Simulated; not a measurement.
Born–Oppenheimer molecular dynamics of CH$_{5}$B (7 atoms, charge 0, multiplicity 1). It starts from a relaxed structure.

Method: RKS r2SCAN-D4/def2-SVP.

```
ensemble                      : NVE (velocity Verlet)
time step                     : 4 fs
steps asked                   : 40
starting velocities drawn for : 300 K
seed                          : 444314
```

First frame:

```xyz
7
Properties=species:S:1:pos:R:3
B 0.000 -0.018 0.023
C -0.012 -0.078 1.574
H -0.966 -0.377 2.033
H 0.830 -0.613 2.039
H 0.128 0.993 1.847
H 1.039 -0.094 -0.595
H -1.019 0.186 -0.599
```

(1) What does the run give?

(2) What happens to the structure?

(3) How do temperature and energy run in time?

Results:

(1) The run went to its last step.

```
steps done                                               : 40
time covered                                             : 160 fs
mean temperature over the second half                    : 61502863 K
spread of the potential energy over the second half      : 3100.9 meV per atom
mean potential energy of the second half above the start : 5590.0 meV per atom
```

The conserved energy changed by up to 6.2e+06 meV per atom, so the integration failed: the time step of 4 fs is too long for the fastest motions that this run met, and the later frames carry no physical meaning.

(2) Parted: B1–C2 1.55 → 198.83 Å, B1–H6 1.21 → 2288.92 Å, B1–H7 1.21 → 237.92 Å, C2–H3 1.10 → 18.84 Å, C2–H4 1.10 → 52.66 Å, C2–H5 1.11 → 36.89 Å. It ends as B + C + H + H + H + H + H. Pairs count as bonded within 1.25 times the sum of covalent radii (0.12 Å more for H–H). Another seed would give other details.

(3) 
| time (fs) | T (K) | potential energy less start (eV) | conserved less start (meV/atom) |
| --- | --- | --- | --- |
| 0 | 300 | 0.000 | 0.00 |
| 12 | 8972 | 5.817 | 1631.67 |
| 24 | 15174 | 18.152 | 3966.44 |
| 36 | 14522 | 18.552 | 3963.35 |
| 48 | 14508 | 18.953 | 4019.31 |
| 60 | 54897 | 24.027 | 8473.25 |
| 72 | 53550 | 27.651 | 8866.59 |
| 84 | 16657538 | 135.719 | 1557327.47 |
| 96 | 67097124 | 34.798 | 6199925.04 |
| 108 | 67097107 | 34.809 | 6199925.01 |
| 120 | 67097101 | 34.813 | 6199925.01 |
| 132 | 67097098 | 34.815 | 6199925.00 |
| 144 | 67097096 | 34.816 | 6199925.00 |
| 156 | 67097095 | 34.817 | 6199925.00 |

Time of the run: 8.4 min on 1 thread of Arm Neoverse V2, with other jobs on the host, peak memory 0.1 GiB.
